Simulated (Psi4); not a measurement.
# HNO3 (nitric acid): B3LYP/6-31G(d) (spherical functions), part 2 of 2

Psi4 1.11. Earlier steps stand in the parts before.

**3. The distorted shape**

Contents of hno3.dat:

```
memory 2200 MB

molecule {
  0 1
  O      3.77471093     0.67950961     1.53878887
  N      1.76256834     0.74767203     0.55554547
  O     -1.12710825    -2.12397658     0.26730176
  O      1.20099843     3.03930511    -0.57857367
  H     -0.47397922     2.76263031    -1.27061027
  units bohr
  symmetry c1
}

set {
  puream               true
  e_convergence        1e-09
  d_convergence        1e-08
  scf_type             pk
  dft_radial_points    99
  dft_spherical_points 590
}

e_tot, wfn = gradient('b3lyp/6-31G*', return_wfn=True)
oeprop(wfn, 'LOWDIN_CHARGES', 'MULLIKEN_CHARGES', 'MAYER_INDICES')
```

The run is started by

```bash
$ psi4 hno3.dat hno3.out -n 1
```

hno3.out:

```text
Psi4 1.11 release

gradient() will perform analytic gradient computation.

   => Loading Basis Set <=

    Name: 6-31G*
    Role: ORBITAL
    Keyword: BASIS

         ---------------------------------------------------------
                                   SCF
                              RKS Reference
                        1 Threads,   2098 MiB Core
         ---------------------------------------------------------

  ==> Geometry <==

    Molecular point group: c1
    Full point group: C1

    Geometry (in Bohr), charge = 0, multiplicity = 1:

       Center              X                  Y                   Z               Mass
    ------------   -----------------  -----------------  -----------------  -----------------
         O            2.413319427386     0.064177297350     1.123953505821    15.994914619570
         N            0.401176837386     0.132339717350     0.140710105821    14.003074004430
         O           -2.488499752614    -2.739308892650    -0.147533604179    15.994914619570
         O           -0.160393072614     2.423972797350    -0.993409034179    15.994914619570
         H           -1.835370722614     2.147297997350    -1.685445634179     1.007825032230

  Running in c1 symmetry.

  Rotational constants: A =      0.41533  B =      0.19309  C =      0.13181 [cm^-1]
  Rotational constants: A =  12451.41233  B =   5788.79444  C =   3951.63648 [MHz]
  Nuclear repulsion =  107.356647802432988

  Charge       = 0
  Multiplicity = 1
  Electrons    = 32
  Nalpha       = 16
  Nbeta        = 16

  ==> Algorithm <==

  SCF Algorithm Type is PK.
  DIIS enabled.
  MOM disabled.
  Fractional occupation disabled.
  Guess Type is SAD.
  Energy threshold   = 1.00e-09
  Density threshold  = 1.00e-08
  Integral threshold = 1.00e-12

  ==> Primary Basis <==

  Basis Set: 6-31G*
    Blend: 6-31G*
    Number of shells: 26
    Number of basis functions: 58
    Number of Cartesian functions: 62
    Spherical Harmonics?: true
    Max angular momentum: 2

  ==> DFT Potential <==

   => LibXC <=

    Version 7.1.2

   => Composite Functional: B3LYP <=

    B3LYP Hyb-GGA Exchange-Correlation Functional

    Deriv               =              1
    GGA                 =           TRUE
    Meta                =          FALSE

    Exchange Hybrid     =           TRUE
    MP2 Hybrid          =          FALSE

   => Exchange Functionals <=

    0.0800   Slater exchange
    0.7200         Becke 88

   => Exact (HF) Exchange <=

    0.2000               HF

   => Correlation Functionals <=

    0.1900   Vosko, Wilk & Nusair (VWN5_RPA)
    0.8100   Lee, Yang & Parr

   => LibXC Density Thresholds  <==

    XC_HYB_GGA_XC_B3LYP:  1.00E-15

   => Molecular Quadrature <=

    Radial Scheme          =       TREUTLER
    Pruning Scheme         =           NONE
    Nuclear Scheme         =       TREUTLER

    Blocking Scheme        =         OCTREE
    BS radius alpha        =              1
    Pruning alpha          =              1
    Radial Points          =             99
    Spherical Points       =            590
    Total Points           =         277199
    Total Blocks           =           2067
    Max Points             =            256
    Max Functions          =             57
    Weights Tolerance      =       1.00E-15

  ==> Integral Setup <==

  Using in-core PK algorithm.
   Calculation information:
      Number of atoms:                   5
      Number of AO shells:              26
      Number of primitives:             64
      Number of atomic orbitals:        62
      Number of basis functions:        58

      Integral cutoff                 1.00e-12
      Number of threads:                 1

  Performing in-core PK
  Using 2929232 doubles for integral storage.
  We computed 56969 shell quartets total.
  Whereas there are 61776 unique shell quartets.

  ==> DiskJK: Disk-Based J/K Matrices <==

    J tasked:                  Yes
    K tasked:                  Yes
    wK tasked:                  No
    Memory [MiB]:             1171
    Schwarz Cutoff:          1E-12

  Cached 100.0% of DFT collocation blocks in 0.393 [GiB].

  Minimum eigenvalue in the overlap matrix is 7.0852515192E-03.
  Reciprocal condition number of the overlap matrix is 1.9324185520E-03.
    Using symmetric orthogonalization.

  ==> Pre-Iterations <==

  SCF Guess: Superposition of Atomic Densities via on-the-fly atomic UHF (no occupation information).

   -------------------------
    Irrep   Nso     Nmo
   -------------------------
     A         58      58
   -------------------------
    Total      58      58
   -------------------------

  ==> Iterations <==

                        Total Energy        Delta E     RMS |[F,P]|

   @RKS iter SAD:  -279.96004129612231   -2.79960e+02   0.00000e+00
   @RKS iter   1:  -280.23444572272928   -2.74404e-01   1.65910e-02 ADIIS/DIIS
   @RKS iter   2:  -271.87433541542646    8.36011e+00   4.48622e-02 ADIIS/DIIS
   @RKS iter   3:  -280.52129903992858   -8.64696e+00   1.16721e-02 ADIIS/DIIS
   @RKS iter   4:  -280.59467031056687   -7.33713e-02   8.85929e-03 ADIIS/DIIS
   @RKS iter   5:  -280.69570170312437   -1.01031e-01   2.11420e-03 ADIIS/DIIS
   @RKS iter   6:  -280.69827011319990   -2.56841e-03   1.69684e-03 ADIIS/DIIS
   @RKS iter   7:  -280.70224367026924   -3.97356e-03   3.77980e-04 ADIIS/DIIS
   @RKS iter   8:  -280.70252050035077   -2.76830e-04   6.66453e-05 DIIS
   @RKS iter   9:  -280.70253291763498   -1.24173e-05   1.76773e-05 DIIS
   @RKS iter  10:  -280.70253383277037   -9.15135e-07   3.67280e-06 DIIS
   @RKS iter  11:  -280.70253393016708   -9.73967e-08   1.16068e-06 DIIS
   @RKS iter  12:  -280.70253397471862   -4.45515e-08   6.35867e-07 DIIS
   @RKS iter  13:  -280.70253398957544   -1.48568e-08   3.59601e-07 DIIS
   @RKS iter  14:  -280.70253399037102   -7.95580e-10   1.05296e-07 DIIS
   @RKS iter  15:  -280.70253399039285   -2.18279e-11   2.17625e-08 DIIS
   @RKS iter  16:  -280.70253399039473   -1.87583e-12   9.66562e-09 DIIS
  Energy and wave function converged.

  ==> Post-Iterations <==

   Electrons on quadrature grid:
      Ntotal   =   32.0000000019 ; deviation = 1.917e-09

    Orbital Energies [Eh]
    ---------------------

    Doubly Occupied:

       1A    -19.284267     2A    -19.278758     3A    -19.191473
       4A    -14.600779     5A     -1.280518     6A     -1.125319
       7A     -0.863090     8A     -0.745550     9A     -0.620981
      10A     -0.563574    11A     -0.558115    12A     -0.466163
      13A     -0.403317    14A     -0.338500    15A     -0.276570
      16A     -0.275479

    Virtual:

      17A     -0.170193    18A     -0.133381    19A      0.036847
      20A      0.101723    21A      0.285415    22A      0.600208
      23A      0.601747    24A      0.659556    25A      0.710278
      26A      0.759923    27A      0.808223    28A      0.839208
      29A      0.866289    30A      0.880550    31A      0.910021
      32A      0.949035    33A      0.975057    34A      0.979129
      35A      1.042501    36A      1.250840    37A      1.321057
      38A      1.412550    39A      1.439321    40A      1.474694
      41A      1.481496    42A      1.680124    43A      1.736848
      44A      1.743604    45A      1.830112    46A      1.845871
      47A      1.847499    48A      1.848611    49A      1.991336
      50A      2.063422    51A      2.131039    52A      2.295763
      53A      2.305774    54A      2.483450    55A      2.521105
      56A      2.604958    57A      2.818718    58A      2.837075

    Final Occupation by Irrep:
              A
    DOCC [    16 ]
    NA   [    16 ]
    NB   [    16 ]

  @RKS Final Energy:  -280.70253399039473

   => Energetics <=

    Nuclear Repulsion Energy =            107.3566478024329882
    One-Electron Energy =                -597.3567226596501314
    Two-Electron Energy =                 235.7633981691600695
    DFT Exchange-Correlation Energy =     -26.4658573023376462
    Empirical Dispersion Energy =           0.0000000000000000
    VV10 Nonlocal Energy =                  0.0000000000000000
    Total Energy =                       -280.7025339903947270

Computation Completed

Properties will be evaluated at   0.000000,   0.000000,   0.000000 [a0]

Properties computed using the SCF density matrix

 Multipole Moments:

 ------------------------------------------------------------------------------------
     Multipole            Electronic (a.u.)      Nuclear  (a.u.)        Total (a.u.)
 ------------------------------------------------------------------------------------

 L = 1.  Multiply by 2.5417464519 to convert [e a0] to [Debye]
 Dipole X            :          0.8516543           -0.9117200           -0.0600657
 Dipole Y            :         -0.0890397            1.0644056            0.9753660
 Dipole Z            :          0.4388374           -0.8363880           -0.3975505
 Magnitude           :                                                    1.0549849

 ------------------------------------------------------------------------------------

	total time  =          7 seconds =       0.12 minutes

         ------------------------------------------------------------
                                   SCF GRAD
         ------------------------------------------------------------

  ==> Geometry <==

    Molecular point group: c1
    Full point group: C1

    Geometry (in Bohr), charge = 0, multiplicity = 1:

       Center              X                  Y                   Z               Mass
    ------------   -----------------  -----------------  -----------------  -----------------
         O            2.413319427386     0.064177297350     1.123953505821    15.994914619570
         N            0.401176837386     0.132339717350     0.140710105821    14.003074004430
         O           -2.488499752614    -2.739308892650    -0.147533604179    15.994914619570
         O           -0.160393072614     2.423972797350    -0.993409034179    15.994914619570
         H           -1.835370722614     2.147297997350    -1.685445634179     1.007825032230

  Nuclear repulsion =  107.356647802432988

  ==> Basis Set <==

  Basis Set: 6-31G*
    Blend: 6-31G*
    Number of shells: 26
    Number of basis functions: 58
    Number of Cartesian functions: 62
    Spherical Harmonics?: true
    Max angular momentum: 2

  ==> DirectJKGrad: Integral-Direct SCF Gradients <==

    Gradient:                    1
    J tasked:                  Yes
    K tasked:                  Yes
    wK tasked:                  No
    Integrals threads:           1
    Schwarz Cutoff:          1E-12

  ==> DFT Potential <==

   => LibXC <=

    Version 7.1.2

   => Composite Functional: B3LYP <=

    B3LYP Hyb-GGA Exchange-Correlation Functional

    Deriv               =              1
    GGA                 =           TRUE
    Meta                =          FALSE

    Exchange Hybrid     =           TRUE
    MP2 Hybrid          =          FALSE

   => Exchange Functionals <=

    0.0800   Slater exchange
    0.7200         Becke 88

   => Exact (HF) Exchange <=

    0.2000               HF

   => Correlation Functionals <=

    0.1900   Vosko, Wilk & Nusair (VWN5_RPA)
    0.8100   Lee, Yang & Parr

   => LibXC Density Thresholds  <==

    XC_HYB_GGA_XC_B3LYP:  1.00E-15

   => Molecular Quadrature <=

    Radial Scheme          =       TREUTLER
    Pruning Scheme         =           NONE
    Nuclear Scheme         =       TREUTLER

    Blocking Scheme        =         OCTREE
    BS radius alpha        =              1
    Pruning alpha          =              1
    Radial Points          =             99
    Spherical Points       =            590
    Total Points           =         277199
    Total Blocks           =           2067
    Max Points             =            256
    Max Functions          =             57
    Weights Tolerance      =       1.00E-15

  -Total Gradient:
     Atom            X                  Y                   Z
    ------   -----------------  -----------------  -----------------
       1        0.028683827158     0.001351794949     0.013142180542
       2        0.004483710773     0.023239816896    -0.006670001814
       3       -0.035303279208    -0.039941952016    -0.001682609990
       4       -0.007916468891     0.010584188439    -0.007771730051
       5        0.010057373233     0.004764314438     0.002985315629

	total time  =          1 seconds =       0.02 minutes

Properties will be evaluated at   0.000000,   0.000000,   0.000000 [a0]
OEProp: No title given, name of density matrix used for the following properties is 'SCF density'
  Mulliken Charges: (a.u.)
   Center  Symbol    Alpha    Beta     Spin     Total
       1     O     4.08632  4.08632  0.00000 -0.17263
       2     N     3.30247  3.30247  0.00000  0.39506
       3     O     4.13309  4.13309  0.00000 -0.26617
       4     O     4.20830  4.20830  0.00000 -0.41661
       5     H     0.26982  0.26982  0.00000  0.46036

   Total alpha = 16.00000, Total beta = 16.00000, Total charge =  0.00000

  Lowdin Charges: (a.u.)
   Center  Symbol    Alpha    Beta     Spin     Total
       1     O     4.01821  4.01821  0.00000 -0.03642
       2     N     3.38690  3.38690  0.00000  0.22620
       3     O     4.14902  4.14902  0.00000 -0.29804
       4     O     4.11870  4.11870  0.00000 -0.23740
       5     H     0.32717  0.32717  0.00000  0.34567

  Total alpha = 16.00000, Total beta = 16.00000, Total charge =  0.00000

  Mayer Bond Indices:

  Irrep: 1 Size: 5 x 5

                 1                   2                   3                   4                   5

    1     0.00000000000000     1.82649566986281     0.14146170440493     0.15955304721787     0.01776056706979
    2     1.82649566986281     0.00000000000000     0.46378439534304     1.03363149356534     0.00536494495176
    3     0.14146170440493     0.46378439534304     0.00000000000000     0.08428365734860     0.02642684562605
    4     0.15955304721787     1.03363149356534     0.08428365734860     0.00000000000000     0.72433656224462
    5     0.01776056706979     0.00536494495176     0.02642684562605     0.72433656224462     0.00000000000000

  Atomic Valences:

 #  #
 Irrep: 1
      1:    2.145270988555398
      2:    3.329276503722945
      3:    0.715956602722621
      4:    2.001804760376430
      5:    0.773888919892215

    Psi4 run time: 0:00:08.07
```

Wall time 9.3 s (1 thread of Intel Xeon 6975P-C (Granite Rapids), shared host); peak memory 0.65 GiB.

**4. Summary of results**

This closing draws on all 2 parts.

Level: B3LYP/6-31G* (spherical functions).

| quantity | value |
| --- | --- |
| first shape: total energy | -280.87200 Eh |
| first shape: dipole moment | 2.38 D |
| first shape: HOMO energy | -8.84 eV |
| first shape: LUMO energy | -1.80 eV |
| first shape: HOMO–LUMO gap | 7.04 eV |
| first shape: largest force on an atom | 1.666 eV/Å |
| distorted shape: total energy | -280.70253 Eh |
| distorted shape: dipole moment | 2.68 D |
| distorted shape: HOMO energy | -7.50 eV |
| distorted shape: LUMO energy | -4.63 eV |
| distorted shape: HOMO–LUMO gap | 2.87 eV |
| distorted shape: largest force on an atom | 2.743 eV/Å |
| energy change with the N2–O3 bond stretched from 1.201 to 2.161 Å | 4.611 eV |

One bond (distorted shape) is far stretched, which a spin-restricted single reference describes badly; a broken-symmetry solution may lie lower. With the N2–O3 bond stretched from 1.201 to 2.161 Å the energy rises by 4.61 eV (106 kcal/mol). The first shape isn't relaxed at this level, so the change isn't measured from a minimum. A restricted reference can't describe the breaking bond well at this length. The largest force (first shape) is 1.67 eV/Å: the shape isn't a stationary point for this species at this level.
